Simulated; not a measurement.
This script drives the program through its Python package.

Script `pa.py`:
```python
"""Adding a proton to Al2H5N."""

import logging
import sys
import warnings

import dft as az
import numpy as np

logging.basicConfig(stream=sys.stdout, format="%(levelname)s:%(name)s:%(message)s")
log = logging.getLogger("dft_job")
log.setLevel(logging.INFO)

BASIS = "6-31G*"
XC = "HF"
CHARGE = 1
FORCE_TOL = 0.01

warnings.simplefilter("ignore", az.DeckWarning)

geometry_ang = [
    ("Al", [-0.808, 0.8635, -0.7053]),
    ("N", [0.2311, 0.6124, 0.8228]),
    ("Al", [0.8494, -1.1765, 0.6883]),
    ("H", [-1.911, -0.1569, -1.0663]),
    ("H", [-1.2324, 2.4046, -1.1175]),
    ("H", [1.064, 1.2589, 0.7296]),
    ("H", [1.9947, -1.511, -0.4158]),
    ("H", [-0.0956, -2.3521, 1.0084]),
]
system = az.Crystal.molecule()
for symbol, xyz in geometry_ang:
    system = system.atom(symbol, xyz)

job = system.calculation().basis(gaussian=BASIS).functional(XC)
symbols = [site.symbol for site in system.cartesian_sites]
start = np.array([site.position_ang for site in system.cartesian_sites], dtype=float)
data = job.relax(force_tolerance=0.01, max_steps=100).run().report
end = np.array(data["positions_ang"])

# start the new hydrogen opposite the existing bonds
away = sum((end[1] - end[j]) / np.linalg.norm(end[1] - end[j]) for j in [0, 2, 5]) + np.array([0.15, 0.1, -0.2])
proton = end[1] + 1.0 * away / np.linalg.norm(away)
acid = az.Crystal.molecule()
for symbol, place in zip(symbols, end):
    acid = acid.atom(symbol, place.tolist())
acid = acid.atom("H", proton.tolist())
protonated = (
    acid.calculation()
    .basis(gaussian=BASIS)
    .functional(XC)
    .charge(CHARGE)  # electrons removed from the neutral system
    .relax(force_tolerance=FORCE_TOL, max_steps=80)
)
after = protonated.run().report
xyz = np.array(after["positions_ang"])
reach = np.linalg.norm(xyz[:-1] - xyz[-1], axis=1)
log.info(f"base {data['free_energy_ev']:.5f} eV, protonated {after['free_energy_ev']:.5f} eV")
log.info(f"the proton ends {reach.min():.3f} A from {symbols[reach.argmin()]}{reach.argmin()}")
log.info(f"electronic proton affinity {23.060548 * (data['free_energy_ev'] - after['free_energy_ev']):.1f} kcal/mol")
```

It is started by `python pa.py`. How long does it take on 1 thread of Intel(R) Xeon(R) Platinum 8488C (Sapphire Rapids) (shared host), and how much memory does it need?

It took about 44 s, with a peak of 0.19 GiB, for 2 runs of the engine.

Output of `python pa.py`:
```text
INFO:dft_job:base -14727.04027 eV, protonated -14736.59282 eV
INFO:dft_job:the proton ends 1.013 A from N1
INFO:dft_job:electronic proton affinity 220.3 kcal/mol
```

Total energies depend on the basis set; only differences at equal settings carry meaning. The proton is put on one chosen atom, which needn't be the most basic site, so the molecule's proton affinity can be higher; the ends are stationary points, not checked by frequencies, and zero-point and thermal terms count only where printed. Hartree-Fock leaves correlation out, so bond, atomisation and ionisation energies come out well too low.

(Lines on the test bed's own set-up are left out of the output.)
